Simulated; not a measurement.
Results of PBE (PAW) for rock-salt SrSe.

Run with plane-wave cutoff 520 eV, 10×10×10 k mesh, Fermi–Dirac smearing 0.01 eV, scalar-relativistic PAW data made under PBE.

Properties against volume:

| V (Å³/atom) | P (GPa) | direct gap at Γ (eV) | smallest gap on the k mesh (eV) |
|---|---|---|---|
| 29.312 | 2.91 | 3.172 | 2.116 |
| 29.936 | 1.84 | 3.071 | 2.164 |
| 30.559 | 0.87 | 2.974 | 2.209 |
| 31.183 | 0.00 | 2.881 | 2.251 |
| 31.807 | -0.78 | 2.792 | 2.289 |
| 32.430 | -1.48 | 2.707 | 2.325 |
| 33.054 | -2.12 | 2.626 | 2.357 |

The fundamental gap (2.25 eV at the equilibrium volume, with added k points) lies elsewhere than Γ–Γ.

Spin–orbit coupling is not included.
